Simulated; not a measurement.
A calculation on chalcopyrite AgGaS₂ returned lattice constant a 5.652 Å, lattice parameter c 10.497 Å, cohesive energy 3.75 eV/atom.

### Question
Which level of theory produced these numbers?
A. PBE
B. PBEsol
C. LDA
D. HSE06

### Answer
B, PBEsol

The others give: LDA 5.576 Å, 10.432 Å, 4.23 eV/atom; PBE 5.774 Å, 10.622 Å, 3.34 eV/atom; HSE06 5.771 Å, 10.461 Å, 3.33 eV/atom.

Unless a cell is named, each level is at its own relaxed cell (HSE06 21.77, LDA 20.27, PBE 22.13, PBEsol 20.96 Å³/atom).

The program's density-functional and Hartree–Fock values are scalar-relativistic unless marked +SOC, with PAW data made under PBE.
